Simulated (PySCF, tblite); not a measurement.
Complex of formaldehyde and methanimine

A gas-phase complex of formaldehyde and methanimine; neutral, singlet. The structure comes from a short search (6 tight-binding starts) and was relaxed by PBE0-D3(BJ)/def2-SVPD; another way of binding may lie lower. Frequencies by PBE0-D3(BJ)/def2-SVPD show no clear imaginary mode.

| part | name | SMILES | atoms | charge | multiplicity |
| --- | --- | --- | --- | --- | --- |
| 1 | formaldehyde | C=O | 1–4 | 0 | 1 |
| 2 | methanimine | C=N | 5–9 | 0 | 1 |

```xyz
9

C    -0.057   -0.083    0.046
O     0.587    0.739    0.645
H     0.354   -1.100   -0.159
H    -1.084    0.136   -0.325
C    -2.160    2.694    0.369
N    -2.783    1.809   -0.290
H    -1.170    2.453    0.782
H    -2.548    3.709    0.557
H    -3.686    2.151   -0.624
```
(Å; atoms numbered from 1)

```tsv
contact	kind (by geometry)	distance (Å)	angle (°)
H4···N6	C–H hydrogen bond	2.385	142
H7···O2	C–H hydrogen bond	2.459	141
```

Interaction energies are complex less parts, with the parts frozen as they stand in it; counterpoise-corrected, in kcal/mol (PySCF).

(1) Give the interaction energy at each level run.

(2) What holds them together? Decompose the wB97M-D3(BJ)/def2-TZVPD energy: frozen parts, their antisymmetrised product, then relaxation.

The parts were also relaxed and run alone, at the levels used for the complex: shieldings by PBE0/pcSseg-2.

(3) What does binding change?

(4) What are the binding energy from relaxed parts (wB97M-D3(BJ)/def2-TZVPD), and ΔH and ΔG of association at 298.15 K and 1 atm?

Answers

(1) 
```csv
level,interaction,superposition error removed
wB97M-D3(BJ)/def2-TZVPD,-3.88,-0.09
PBE0-D3(BJ)/def2-TZVPD,-3.94,-0.07
```

(2) electrostatic -5.8, Pauli repulsion +5.0, orbital relaxation -1.9, dispersion correction -1.3 kcal/mol, which sum to the value before the counterpoise correction; the Pauli term holds the exchange-correlation of the frozen density too. Of the attraction, 64 % is electrostatic, 21 % is orbital relaxation, 15 % is dispersion correction.

(3) 
| property | alone | in the complex | change |
| --- | --- | --- | --- |
| C1–H4 bond (Å) | 1.116 | 1.113 | -0.003 |
| shielding of H4 (ppm) | 21.24 | 20.48 | -0.76 |
| shielding of N6 (ppm) | -129.3 | -119.7 | +9.6 |
| shielding of H7 (ppm) | 23.38 | 22.63 | -0.75 |
| shielding of O2 (ppm) | -448.9 | -441.7 | +7.2 |

(4) -3.82 kcal/mol, -2.54 with zero-point energy; ΔH -2.3 and ΔG +5.3 kcal/mol, from harmonic vibrations by PBE0-D3(BJ)/def2-SVPD with low modes damped.

The 4 runs behind this took 6.6 min in all, one thread each of Arm Neoverse V1 on a shared host, launched as `OMP_NUM_THREADS=1 python cluster_run.py task.json out`.
